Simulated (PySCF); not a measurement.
PySCF was given this input:
```python
from pyscf import gto, scf

mol = gto.Mole()
mol.atom = '''
    Cl   -0.800000    1.481100   -0.435100
    C     0.002900    0.001100    0.115800
    Cl   -0.902500   -1.429700   -0.405600
    Cl    1.668900   -0.063700   -0.483400
    H     0.030600    0.011200    1.208400
'''
mol.basis = '3-21g'
mol.charge = 0
mol.spin = 2
mol.verbose = 4
mol.build()

mf = scf.ROHF(mol)
mf.kernel()
mf.analyze()
```

Q: What does this run give for the number of basis functions, nuclear repulsion energy, dipole moment?

A: 
The number of basis functions comes out as 50, the nuclear repulsion energy comes out as 263.2719 Eh and the dipole moment is 2.19 D.

The input sets a triplet (`mol.spin = 2`), whereas chloroform's ground state is a singlet, so the dipole moment is that of an excited state. It belongs to the triplet solution on which the SCF converged, which isn't shown to be the lowest triplet. The other two values don't depend on the electronic state.
